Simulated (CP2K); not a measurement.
**C2HF2O (SMILES O=C[C](F)F) at PM3**

Aim: the vertical ionisation energy of C2HF2O at PM3, from 2 runs. 

The calculation is run with CP2K 2026.2.

4 further runs of the same task are left out: 4 set aside as unsound or not needed.

**1. The system as given**

C2HF2O: 6 atoms, total charge 0, spin state doublet. As SMILES, `O=C[C](F)F`. The shape is that of a GFN2-xTB optimisation. This is one conformer, not always the lowest.

Bond lengths: O1–C2 1.220 Å, C2–C3 1.414 Å, C3–F4 1.318 Å, C3–F5 1.311 Å, C2–H6 1.103 Å. Angles: O1–C2–C3 124.7°, C2–C3–F4 122.8°, C2–C3–F5 125.9°, F4–C3–F5 111.3°, O1–C2–H6 122.8°, C3–C2–H6 112.5°.

**2. Energy and forces at PM3**

Contents of run.inp:

```
&FORCE_EVAL
 METHOD Quickstep
 &DFT
  CHARGE 0
  MULTIPLICITY 2
  UKS T
  &QS
   METHOD PM3
   EPS_DEFAULT 1.0E-10
   &SE
    &COULOMB
     CUTOFF [angstrom] 50
     RC_RANGE [angstrom] 0
    &END COULOMB
    &EXCHANGE
     CUTOFF [angstrom] 50
     RC_RANGE [angstrom] 0
    &END EXCHANGE
   &END SE
  &END QS
  &POISSON
   PERIODIC NONE
   POISSON_SOLVER ANALYTIC
  &END POISSON
  &SCF
   SCF_GUESS ATOMIC
   EPS_SCF 1.0E-07
   MAX_SCF 40
   &OT ON
    MINIMIZER DIIS
    PRECONDITIONER FULL_ALL
   &END OT
   &OUTER_SCF
    EPS_SCF 1.0E-07
    MAX_SCF 10
   &END OUTER_SCF
  &END SCF
  &PRINT
   &MOMENTS
    PERIODIC F
    REFERENCE COM
    MAX_MOMENT 1
   &END MOMENTS
   &MO_CUBES
    NLUMO 1
    NHOMO -1
    WRITE_CUBE F
   &END MO_CUBES
   &HIRSHFELD OFF
   &END HIRSHFELD
  &END PRINT
 &END DFT
 &SUBSYS
  &CELL
   ABC [angstrom] 18.6 16.5 19.2
   PERIODIC NONE
  &END CELL
  &COORD
   O      9.868350     8.490305    11.208385
   C      9.067420     8.311785    10.305115
   C      9.407530     8.205795     8.936895
   F      8.510980     8.009695     7.991615
   F     10.617730     8.273215     8.438445
   H      7.982270     8.215125    10.478505
  &END COORD
 &END SUBSYS
 &PRINT
  &FORCES ON
  &END FORCES
 &END PRINT
&END FORCE_EVAL

&GLOBAL
 PROJECT run
 RUN_TYPE ENERGY_FORCE
 PRINT_LEVEL MEDIUM
&END GLOBAL
```

On the command line:

```sh
$ OMP_NUM_THREADS=1 cp2k.psmp -i run.inp -o run.out
```

The program printed:

```text
CP2K| version string:                                       CP2K version 2026.2
[...]
 GLOBAL| Method name                                                        CP2K
[...]
 GLOBAL| Run type                                                   ENERGY_FORCE
[...]
                             - Atoms:                                          6
[...]
                             - Spherical basis functions:                     21
[...]
 Number of electrons:                                                         15
[...]
     1 OT DIIS     0.15E+00    0.0     0.18735294       -48.0439952266 -4.80E+01
[...]
    16 OT DIIS     0.15E+00    0.0     0.00000010       -52.4001460724 -1.46E-12
  *** SCF run converged in    16 steps ***
  Core-core repulsion energy [eV]:                           2029.51674267660997
  Core Hamiltonian energy [eV]:                             -2394.54727736058521
  Two-electron integral energy [eV]:                        -2121.69990846162864
  Electronic energy [eV]:                                   -3455.39723159139976
  Total energy [eV]:                                        -1425.88048891478979
  Atomic reference energy [eV]:                              1421.21105646087631
  Heat of formation [kcal/mol]:                              -107.67967898273264
[...]
 SE_DIPOLE| Moment [Debye]          1.70195560       0.21770571       0.34865855
 SE_DIPOLE| Derivative [a.u.]       0.00000000       0.00000000       0.00000000
 *** WARNING in qs_scf_post_se.F:140 :: Printing of MO cube files not ***
 *** implemented for Semi-Empirical method.                           ***
 ENERGY| Total FORCE_EVAL ( QS ) energy [hartree]            -52.400146072369687
 FORCES| Atomic forces [hartree/bohr]
 FORCES|   Atom     x               y               z               |f|
 FORCES|      1 -4.99269655E-03 -1.45603714E-03 -8.99755211E-03   1.03924495E-02
 FORCES|      2 -1.27024879E-02  4.26622715E-03  5.40507660E-02   5.56869752E-02
 FORCES|      3  1.03704168E-02 -2.28415423E-03 -3.23532226E-02   3.40513424E-02
 FORCES|      4  6.22370509E-04 -9.47285662E-04 -9.59398367E-03   9.66070483E-03
 FORCES|      5  6.82213820E-03 -2.11241244E-04 -8.87626748E-03   1.11970673E-02
 FORCES|      6 -1.19741137E-04  6.32491124E-04  5.77025980E-03   5.80605555E-03
 FORCES| Sum    -6.66133815E-16 -1.04083409E-16 -5.55111512E-17
 FORCES| Total atomic force                                       6.76497674E-16
[...]
```

It took 1.7 s on 1 thread of Arm Neoverse N1, shared host; peak memory 0.14 GiB.

**3. The singlet cation**

Contents of qs.inp:

```
&FORCE_EVAL
    METHOD QUICKSTEP
    &DFT
        CHARGE 1
        MULTIPLICITY 1
        &QS
            METHOD PM3
            EPS_DEFAULT 1.0E-10
            &SE
                &COULOMB
                    CUTOFF [angstrom] 50
                    RC_RANGE [angstrom] 0
                &END COULOMB
                &EXCHANGE
                    CUTOFF [angstrom] 50
                    RC_RANGE [angstrom] 0
                &END EXCHANGE
            &END SE
        &END QS
        &POISSON
            PERIODIC NONE
            POISSON_SOLVER ANALYTIC
        &END POISSON
        &SCF
            SCF_GUESS ATOMIC
            EPS_SCF 1.0E-07
            MAX_SCF 100
            ADDED_MOS 8
            &DIAGONALIZATION
                ALGORITHM STANDARD
            &END DIAGONALIZATION
            &MIXING
                METHOD DIRECT_P_MIXING
                ALPHA 0.4
            &END MIXING
        &END SCF
        # extra output
        &PRINT
            &MOMENTS
                PERIODIC F
                REFERENCE COM
                MAX_MOMENT 1
            &END MOMENTS
            &MO ON
                ENERGIES T
                OCCUPATION_NUMBERS T
                NDIGITS 6
                &EACH
                    QS_SCF 0
                &END EACH
                ADD_LAST NUMERIC
            &END MO
            &HIRSHFELD OFF
            &END HIRSHFELD
        &END PRINT
    &END DFT
    # atoms, cell and kinds
    &SUBSYS
        # box in angstrom
        &CELL
            ABC [angstrom] 18.6 16.5 19.2
            PERIODIC NONE
        &END CELL
        &COORD
            O      9.868350     8.490305    11.208385
            C      9.067420     8.311785    10.305115
            C      9.407530     8.205795     8.936895
            F      8.510980     8.009695     7.991615
            F     10.617730     8.273215     8.438445
            H      7.982270     8.215125    10.478505
        &END COORD
    &END SUBSYS
    # extra output
    &PRINT
        &FORCES ON
        &END FORCES
    &END PRINT
&END FORCE_EVAL
&GLOBAL
    PROJECT qs
    RUN_TYPE ENERGY_FORCE
    PRINT_LEVEL MEDIUM
&END GLOBAL
```

On the command line:

```sh
$ OMP_NUM_THREADS=1 cp2k.psmp -i qs.inp -o qs.out
```

The program printed:

```text
CP2K| version string:                                       CP2K version 2026.2
[...]
 GLOBAL| Method name                                                        CP2K
[...]
 GLOBAL| Run type                                                   ENERGY_FORCE
[...]
 *** WARNING in qs_environment.F:2210 :: More added MOs requested than     ***
 *** available. The full set of unoccupied MOs will be used. Use           ***
 *** 'ADDED_MOS -1' to always use all available MOs and to get rid of this ***
[...]
                             - Atoms:                                          6
[...]
                             - Spherical basis functions:                     21
[...]
 Number of electrons:                                                         28
[...]
     1 P_Mix/Diag. 0.40E+00    0.0     0.76408541       -46.5786507212 -4.66E+01
[...]
    27 DIIS/Diag.  0.44E-07    0.0     0.00000007       -52.0267131644 -1.71E-13
  *** SCF run converged in    27 steps ***
  Core-core repulsion energy [eV]:                           2029.51674267660997
  Core Hamiltonian energy [eV]:                             -2340.14677605194993
  Two-electron integral energy [eV]:                        -2210.17765867304706
  Electronic energy [eV]:                                   -3445.23560538847323
  Total energy [eV]:                                        -1415.71886271186349
  Atomic reference energy [eV]:                              1421.21105646087631
  Heat of formation [kcal/mol]:                               126.65300668586103
[...]
 SE_DIPOLE| Moment [Debye]          1.76258751       0.20056475       0.29568421
 SE_DIPOLE| Derivative [a.u.]       0.00000000       0.00000000       0.00000000
 ENERGY| Total FORCE_EVAL ( QS ) energy [hartree]            -52.026713164415568
 FORCES| Atomic forces [hartree/bohr]
 FORCES|   Atom     x               y               z               |f|
 FORCES|      1 -1.89073078E-02 -5.22769837E-03 -3.09619704E-02   3.66532227E-02
 FORCES|      2 -8.04705685E-03  1.14826138E-02  1.14615637E-01   1.15470125E-01
 FORCES|      3  3.54110517E-02 -1.00609127E-02 -1.20795578E-01   1.26280387E-01
 FORCES|      4  3.04524676E-02  5.96186418E-03  2.26749011E-02   3.84323789E-02
 FORCES|      5 -3.37189358E-02 -2.25344741E-03  7.68751025E-03   3.46575024E-02
 FORCES|      6 -5.19021880E-03  9.75804476E-05  6.77949989E-03   8.53870669E-03
 FORCES| Sum     4.44089210E-16  1.49186219E-16 -5.55111512E-16
 FORCES| Total atomic force                                       7.26374934E-16
[...]
```

Wall time 0.45 s (1 thread of Arm Neoverse N1, shared host); peak memory 0.13 GiB.

**4. Summary of results**

Level: PM3.

```
                                                 quantity            value
                             doublet C2HF2O: total energy     -52.40015 Eh
                            doublet C2HF2O: dipole moment           1.75 D
doublet C2HF2O: heat of formation at this unrelaxed shape  -107.7 kcal/mol
                 doublet C2HF2O: largest force on an atom       2.864 eV/Å
                             singlet cation: total energy     -52.02671 Eh
                              singlet cation: HOMO energy        -18.23 eV
                              singlet cation: LUMO energy         -9.87 eV
                            singlet cation: HOMO–LUMO gap          8.36 eV
singlet cation: heat of formation at this unrelaxed shape   126.7 kcal/mol
                 singlet cation: largest force on an atom       6.494 eV/Å
       vertical ionisation energy (to the singlet cation)        10.162 eV
```

In words: The vertical ionisation energy comes to 10.16 eV (234 kcal/mol). The largest force (doublet C2HF2O) is 2.86 eV/Å: the shape isn't a stationary point for this species at this level. Only the singlet of the ionised species was computed; a triplet could lie lower.
